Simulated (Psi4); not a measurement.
**MP3/aug-cc-pVDZ run of SiH2O2 (SMILES O[Si]O)**

What is the energy change on altering one bond length of SiH2O2 at MP3/aug-cc-pVDZ? 

The results are computed with Psi4 1.11.

## Step 1: The structure to begin with

The species is SiH2O2 (5 atoms), meant as a singlet with charge 0. As SMILES, `O[Si]O`. Geometry: relaxed at PBE0-D4/def2-TZVP. This is one conformer, not always the lowest.

Bond lengths: O1–Si2 1.642 Å, Si2–O3 1.663 Å, O1–H4 0.964 Å, O3–H5 0.960 Å. Angles: O1–Si2–O3 99.4°, Si2–O1–H4 117.5°, Si2–O3–H5 116.1°.

## Step 2: The energy at MP3/aug-cc-pVDZ

Input file run.py:

```python
import psi4

psi4.set_memory(2200000000)
psi4.set_num_threads(1)
psi4.core.set_output_file('output.dat', False)

geom = psi4.geometry("""
0 1
O     -1.443200    -0.105600    -0.275000
Si    -0.212000    -0.791300     0.567700
O      1.036000     0.187500     0.068600
H     -1.231900     0.648900    -0.836100
H      1.901100    -0.013100     0.433400
symmetry c1
no_reorient
no_com
""")

psi4.set_options({
    'basis': 'aug-cc-pVDZ',
    'puream': True,
    'e_convergence': 1e-09,
    'd_convergence': 1e-08,
    'scf_type': 'pk',
    'num_frozen_docc': 7,
    'mp_type': 'conv',
})

e = psi4.energy('mp3')
print('E =', round(e, 9))
```

On the command line:

```
$ python run.py
```

output.dat:

```text
[...]
  Running in c1 symmetry.
[...]
  Nuclear repulsion =  103.646253627355790
[...]
  Multiplicity = 1
[...]
  Nalpha       = 16
  Nbeta        = 16
[...]
    Number of basis functions: 91
[...]
   @RHF iter   1:  -439.75417032155730   -8.78305e-01   6.80606e-03 ADIIS/DIIS
[...]
   @RHF iter  11:  -439.90920139014179   -1.56888e-11   7.41198e-09 DIIS
[...]
    Orbital Energies [Eh]
    ---------------------
    Doubly Occupied:
       1A    -68.834480     2A    -20.584067     3A    -20.576876
       4A     -6.173105     5A     -4.276588     6A     -4.275721
       7A     -4.274565     8A     -1.372549     9A     -1.340256
      10A     -0.764156    11A     -0.715059    12A     -0.595747
      13A     -0.556759    14A     -0.555480    15A     -0.510947
      16A     -0.358408
[...]
  @RHF Final Energy:  -439.90920139014179
   => Energetics <=
    Nuclear Repulsion Energy =            103.6462536273557902
    One-Electron Energy =                -815.5813866469476352
    Two-Electron Energy =                 272.0259316294500422
    Total Energy =                       -439.9092013901417886
[...]
 Multipole Moments:
 ------------------------------------------------------------------------------------
     Multipole            Electronic (a.u.)      Nuclear  (a.u.)        Total (a.u.)
 ------------------------------------------------------------------------------------
 L = 1.  Multiply by 2.5417464519 to convert [e a0] to [Debye]
 Dipole X            :         11.1866927          -10.5000742            0.6866185
 Dipole Y            :         18.7404309          -18.4951275            0.2453033
 Dipole Z            :        -11.1757888           11.1378568           -0.0379320
 Magnitude           :                                                    0.7301079
[...]
	SCS-MP2 Total Energy (a.u.)        :  -440.38858313136200
	SOS-MP2 Total Energy (a.u.)        :  -440.38206854158295
[...]
	SOS-PI-MP2 Total Energy (a.u.)     :  -440.41844293784766
[...]
	MP2 Total Energy (a.u.)            :  -440.40161231092003
[...]
	SCS-MP3 Total Energy (a.u.)        :  -440.39054564363096
[...]
	MP3 Total Energy (a.u.)            :  -440.40946235999576
[...]
```

The script printed:

```text
E = -440.40946236
```

It took 12 s on 1 thread of AMD EPYC 7R43 (Zen 3), shared host; peak memory 0.7 GiB.

## Step 3: The distorted shape, same level

Input file input.in:

```
memory 2.2 GB

molecule mol {
  0 1
  O
  Si 1 1.642005
  O 2 1.662725 1 99.37596
  H 1 0.963717 2 117.47399 3 0.02945
  H 3 1.4401 2 116.05776 1 179.99843
  units angstrom
  symmetry c1
  no_reorient
  no_com
}

set {
  puream          true
  e_convergence   1e-09
  d_convergence   1e-08
  scf_type        pk
  num_frozen_docc 7
  mp_type         conv
}

result, w = energy('mp3/aug-cc-pVDZ', return_wfn=True)
print_variables()
```

On the command line:

```
$ psi4 input.in input.out -n 1
```

input.out:

```text
[...]
  Running in c1 symmetry.
[...]
  Nuclear repulsion =  101.538270437507393
[...]
  Multiplicity = 1
[...]
  Nalpha       = 16
  Nbeta        = 16
[...]
    Number of basis functions: 91
[...]
   @RHF iter   1:  -439.60278985882633   -1.00290e+00   7.17375e-03 ADIIS/DIIS
[...]
   @RHF iter  13:  -439.80138876663688   -5.85487e-12   4.63313e-09 DIIS
[...]
    Orbital Energies [Eh]
    ---------------------
    Doubly Occupied:
       1A    -68.828451     2A    -20.607023     3A    -20.574214
       4A     -6.167042     5A     -4.270395     6A     -4.269576
       7A     -4.268577     8A     -1.356701     9A     -1.288391
      10A     -0.740082    11A     -0.645460    12A     -0.568588
      13A     -0.547890    14A     -0.523469    15A     -0.502461
      16A     -0.351209
[...]
  @RHF Final Energy:  -439.80138876663688
   => Energetics <=
    Nuclear Repulsion Energy =            101.5382704375073928
    One-Electron Energy =                -811.6602602192103859
    Two-Electron Energy =                 270.3206010150660745
    Total Energy =                       -439.8013887666368760
[...]
 Multipole Moments:
 ------------------------------------------------------------------------------------
     Multipole            Electronic (a.u.)      Nuclear  (a.u.)        Total (a.u.)
 ------------------------------------------------------------------------------------
 L = 1.  Multiply by 2.5417464519 to convert [e a0] to [Debye]
 Dipole X            :          0.0000724           -0.0003662           -0.0002938
 Dipole Y            :          1.0914688           -1.8377075           -0.7462387
 Dipole Z            :          0.3560842            0.2724885            0.6285728
 Magnitude           :                                                    0.9756926
[...]
	SCS-MP2 Total Energy (a.u.)        :  -440.30395250222114
	SOS-MP2 Total Energy (a.u.)        :  -440.29749843702911
[...]
	SOS-PI-MP2 Total Energy (a.u.)     :  -440.33566071936701
[...]
	MP2 Total Energy (a.u.)            :  -440.31686063260503
[...]
	SCS-MP3 Total Energy (a.u.)        :  -440.30448060475703
[...]
	MP3 Total Energy (a.u.)            :  -440.31897304274867
[...]
```

It took 11 s on 1 thread of AMD EPYC 7R43 (Zen 3), shared host; peak memory 0.7 GiB.

## Step 4: Outcome

At MP3/aug-cc-pVDZ, 7 core orbitals frozen:

| quantity | value |
| --- | --- |
| first shape: total energy | -440.40946 Eh |
| first shape: HOMO energy (Hartree–Fock orbitals) | -9.75 eV |
| first shape: LUMO energy (Hartree–Fock orbitals) | 1.00 eV |
| first shape: HOMO–LUMO gap (Hartree–Fock orbitals) | 10.75 eV |
| first shape: correlation energy (7 core orbitals frozen) | -500.3 mEh |
| distorted shape: total energy | -440.31897 Eh |
| distorted shape: HOMO energy (Hartree–Fock orbitals) | -9.56 eV |
| distorted shape: LUMO energy (Hartree–Fock orbitals) | 0.35 eV |
| distorted shape: HOMO–LUMO gap (Hartree–Fock orbitals) | 9.91 eV |
| distorted shape: correlation energy (7 core orbitals frozen) | -517.6 mEh |
| energy change with the O3–H5 bond stretched from 0.960 to 1.440 Å | 2.462 eV |

In words: One bond (distorted shape) is far stretched, which a spin-restricted single reference describes badly; perturbation theory on it can break down and give far too much correlation. With the O3–H5 bond stretched from 0.960 to 1.440 Å the energy rises by 2.46 eV (57 kcal/mol). The first shape isn't relaxed at this level, so the change isn't measured from a minimum. A restricted reference can't describe the breaking bond well at this length.
